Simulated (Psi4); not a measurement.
# SiH2OF (SMILES O[SiH]F): UCAM-B3LYP/pcseg-2 (sweep point 3)

What is the vertical doublet–quartet gap of SiH2OF at UCAM-B3LYP/pcseg-2 (sweep point 3)? 

The results are computed with Psi4 1.11.

### Step 1. The molecule

SiH2OF has 5 atoms, charge 0, and is taken as a doublet. As SMILES, `O[SiH]F`. Geometry: relaxed at PBE0-D4/def2-TZVP. This is one conformer, not always the lowest.

Bond lengths: O1–Si2 1.636 Å, Si2–F3 1.603 Å, O1–H4 0.959 Å, Si2–H5 1.490 Å. Angles: O1–Si2–F3 110.5°, O1–Si2–H5 105.3°, F3–Si2–H5 107.6°, Si2–O1–H4 119.2°.

### Step 2. A single-point energy at UCAM-B3LYP/pcseg-2 (sweep point 3)

input.dat reads:

```
memory 1600 mb

molecule system {
  0 2
  O     -0.615200    -0.884600    -0.276300
  Si     0.283900     0.245700     0.493100
  F      0.207000     1.646500    -0.283100
  H     -1.564500    -0.765100    -0.338000
  H      1.688800    -0.242600     0.404400
  symmetry c1
}

set {
  basis pcseg-2
  reference uks
  puream true
  scf_type pk
  dft_radial_points 99
  dft_spherical_points 590
  maxiter 150
}

e, wfn = energy("cam-b3lyp", return_wfn=True)
print_variables()
```

The run is started by

```
psi4 -i input.dat -o output.dat -n 1
```

output.dat, shortened:

```text
[...]
  Running in c1 symmetry.
[...]
  Nuclear repulsion =  110.136766909271230
[...]
  Multiplicity = 2
[...]
  Nalpha       = 17
  Nbeta        = 16
[...]
    Number of basis functions: 122
[...]
   @UKS iter   1:  -465.68604726212402   -4.63788e-01   6.24062e-03 ADIIS/DIIS
[...]
   @UKS iter   9:  -465.87996308703947   -3.22454e-08   3.01490e-07 DIIS
[...]
   @S^2 Observed:                7.520553812E-01
[...]
    Orbital Energies [Eh]
    ---------------------
    Alpha Occupied:
       1A    -66.219988     2A    -24.748749     3A    -19.224942
       4A     -5.397090     5A     -3.757686     6A     -3.755540
       7A     -3.753278     8A     -1.274551     9A     -1.112675
      10A     -0.665912    11A     -0.591210    12A     -0.534161
      13A     -0.526942    14A     -0.487040    15A     -0.461059
      16A     -0.436519    17A     -0.281148
    Alpha Virtual:
      18A      0.031190    19A      0.055163    20A      0.093440
      21A      0.097642    22A      0.148288    23A      0.229280
      24A      0.250097    25A      0.275402    26A      0.318241
[...]
  @UKS Final Energy:  -465.87996308703947
   => Energetics <=
    Nuclear Repulsion Energy =            110.1367669092712305
    One-Electron Energy =                -864.8490272885018157
    Two-Electron Energy =                 319.4658975191118770
    DFT Exchange-Correlation Energy =     -30.6336002269208159
    Empirical Dispersion Energy =           0.0000000000000000
    VV10 Nonlocal Energy =                  0.0000000000000000
    Total Energy =                       -465.8799630870394708
[...]
 Multipole Moments:
 ------------------------------------------------------------------------------------
     Multipole            Electronic (a.u.)      Nuclear  (a.u.)        Total (a.u.)
 ------------------------------------------------------------------------------------
 L = 1.  Multiply by 2.5417464519 to convert [e a0] to [Debye]
 Dipole X            :         -0.3579489           -0.1073695           -0.4653185
 Dipole Y            :          2.6210663           -2.8357947           -0.2147285
 Dipole Z            :          0.0616000            0.2788047            0.3404048
 Magnitude           :                                                    0.6152276
[...]
```

It took 26 s on 1 thread of Intel Xeon Platinum 8488C (Sapphire Rapids), shared host; peak memory 0.99 GiB.

### Step 3. The quartet

fh2osi.dat reads:

```
memory 1.6 GB

molecule {
  0 4
  O     -0.615200    -0.884600    -0.276300
  Si     0.283900     0.245700     0.493100
  F      0.207000     1.646500    -0.283100
  H     -1.564500    -0.765100    -0.338000
  H      1.688800    -0.242600     0.404400
  symmetry c1
}

set {
  basis pcseg-2
  reference uks
  puream true
  scf_type pk
  dft_radial_points 99
  dft_spherical_points 590
  maxiter 150
}

energy_value, wavefunction = energy('cam-b3lyp', return_wfn=True)
print_variables()
```

The run is started by

```
psi4 -n 1 fh2osi.dat fh2osi.out
```

fh2osi.out, shortened:

```text
[...]
  Running in c1 symmetry.
[...]
  Nuclear repulsion =  110.136766909271230
[...]
  Multiplicity = 4
[...]
  Nalpha       = 18
  Nbeta        = 15
[...]
    Number of basis functions: 122
[...]
   @UKS iter   1:  -465.29710002536814   -7.48404e-02   6.40730e-03 ADIIS/DIIS
[...]
   @UKS iter  27:  -465.57394400803804   -8.67511e-08   7.13783e-07 DIIS
[...]
   @S^2 Observed:                3.754257101E+00
[...]
    Orbital Energies [Eh]
    ---------------------
    Alpha Occupied:
       1A    -66.266387     2A    -24.788454     3A    -19.419316
       4A     -5.445929     5A     -3.806336     6A     -3.805041
       7A     -3.801275     8A     -1.314807     9A     -1.289441
      10A     -0.786328    11A     -0.673558    12A     -0.657566
      13A     -0.618806    14A     -0.563370    15A     -0.556971
      16A     -0.510496    17A     -0.328040    18A     -0.140298
    Alpha Virtual:
      19A      0.018330    20A      0.049685    21A      0.072396
      22A      0.124814    23A      0.181394    24A      0.210886
      25A      0.233128    26A      0.269169    27A      0.298670
[...]
  @UKS Final Energy:  -465.57394400803804
   => Energetics <=
    Nuclear Repulsion Energy =            110.1367669092712305
    One-Electron Energy =                -862.2537983924073615
    Two-Electron Energy =                 317.0950330845774374
    DFT Exchange-Correlation Energy =     -30.5519456094793682
    Empirical Dispersion Energy =           0.0000000000000000
    VV10 Nonlocal Energy =                  0.0000000000000000
    Total Energy =                       -465.5739440080380405
[...]
 Multipole Moments:
 ------------------------------------------------------------------------------------
     Multipole            Electronic (a.u.)      Nuclear  (a.u.)        Total (a.u.)
 ------------------------------------------------------------------------------------
 L = 1.  Multiply by 2.5417464519 to convert [e a0] to [Debye]
 Dipole X            :          0.9842501           -0.1073695            0.8768806
 Dipole Y            :          2.4671355           -2.8357947           -0.3686592
 Dipole Z            :          0.1155652            0.2788047            0.3943699
 Magnitude           :                                                    1.0297363
[...]
```

It took 76 s on 1 thread of Intel Xeon Platinum 8488C (Sapphire Rapids), shared host; peak memory 0.99 GiB.

### Step 4. What came out

Level: UCAM-B3LYP/pcseg-2 (sweep point 3).

| quantity | value |
| --- | --- |
| doublet: total energy | -465.87996 Eh |
| doublet: dipole moment | 1.56 D |
| doublet: HOMO energy (highest over α and β) | -7.65 eV |
| doublet: LUMO energy (lowest over α and β) | -1.54 eV |
| doublet: ⟨S²⟩ | 0.752 |
| quartet: total energy | -465.57394 Eh |
| quartet: dipole moment | 2.62 D |
| quartet: HOMO energy (highest over α and β) | -3.82 eV |
| quartet: ⟨S²⟩ | 3.754 |
| vertical energy of the quartet above the doublet | 8.327 eV |

In words: At this shape the quartet lies 8.33 eV (803 kJ/mol) above the doublet.
